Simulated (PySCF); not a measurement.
The PySCF input:
```python
from pyscf import gto, scf

mol = gto.M(
    atom='''
C    -0.005783    0.814080    0.003881
C     1.499375    0.645713    0.011974
Cl   -0.816446   -0.780030   -0.008581
H    -0.355827    1.333082    0.895817
H    -0.345282    1.341658   -0.887099
H     1.972005    1.625798    0.019483
H     1.818341    0.096360    0.894178
H     1.828785    0.104853   -0.871640
''',
    basis='sto-3g',
    charge=0,
    spin=2,
    verbose=5,
)

mf = scf.ROHF(mol)
mf.kernel()
```

**Question.** Predict the total energy from HF/STO-3G (PySCF).

**Answer.** -531.9940 Eh

**Question.** What Mulliken (on the basis functions themselves) charges in atom order does HF/STO-3G give?

**Answer.** C1 -0.17, C2 -0.19, Cl3 0.17, H4 0.03, H5 0.03, H6 0.05, H7 0.04, H8 0.04

**Question.** Give the nuclear repulsion energy at the level HF/STO-3G.

**Answer.** 103.2230 Eh

These values belong to a triplet of ethyl chloride, an excited state: the molecule's ground state is a closed-shell singlet. The triplet on which the SCF converged isn't shown to be the lowest one.
